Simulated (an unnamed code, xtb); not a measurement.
# CH3AlSi: which of two structures lies lower

Structure X: a singlet given by its coordinates. Structure Y: `[Al][CH]=[SiH2]`, a singlet. Both are isolated molecules in the gas phase, relaxed with B3LYP-D4/def2-TZVP.

X (Å):

```xyz
6

C     2.2411    0.0737    0.2917
Al    0.9590   -0.3323   -1.1117
Si    3.7354   -0.2002   -0.4390
H     1.4750   -0.7967   -2.5350
H    -0.5819   -0.1914   -0.8078
H     1.7706    0.3801    1.2178
```

Close contacts (Å): C1–Al2 1.94, C1–Si3 1.69, Al2–Si3 2.86, C1–H6 1.08, Al2–H4 1.58, Al2–H5 1.58.

Y (Å):

```xyz
6

C     0.9919    0.4678   -0.5082
Al   -0.1867    0.5272   -2.0775
Si    2.2453   -0.6868   -0.3880
H     0.8785    1.1634    0.3238
H     2.4669   -1.6656   -1.4723
H     3.2126   -0.8689    0.7172
```

Energies in hartree; the thermal terms are from B3LYP-D4/def2-TZVP harmonic frequencies (ideal gas, rigid rotor, one conformer each, 298.15 K, 1 atm) and include the zero-point energy:

```
                                X           Y
E, CCSD(T)/def2-TZVPP  −570.812098  −570.811058
    zero-point energy     0.027723     0.030215
         H(298 K) − E     0.033739     0.036000
         G(298 K) − E     0.000115     0.002666
```

Q: Work out ΔE, ΔE₀, ΔH and ΔG for X → Y in kcal/mol (1 Eh = 627.51 kcal/mol) and the equilibrium ratio [Y]/[X].

A: 1. ΔE = −570.811058 − (−570.812098) = +0.001040 Eh = +0.65 kcal/mol.
2. ΔE₀ = ΔE + ΔZPE = +0.001040 + (+0.002492) Eh = +2.22 kcal/mol.
3. ΔH = ΔE + (+0.002261) Eh = +2.07 kcal/mol.
4. ΔG = ΔE + (+0.002551) Eh = +2.25 kcal/mol, so ΔS = (ΔH − ΔG)/T = −2.6 J/(mol K).
5. kT = 0.9442 mEh, so K = [Y]/[X] = exp(−ΔG/kT) = exp(−3.80) ≈ 0.022.

Structure X is favoured at this temperature. An error of 1 kcal/mol in ΔG would change K by a factor of 5.4. Mirror images and further conformers aren't counted.

Other levels gave ΔE = −0.7 (B3LYP-D4/def2-TZVP); +0.6 (HF/def2-TZVPP); +1.5 (MP2/def2-TZVPP) kcal/mol. The correlated steps freeze 11 core orbitals. Programs: unnamed code.

The unnamed code was a development build.
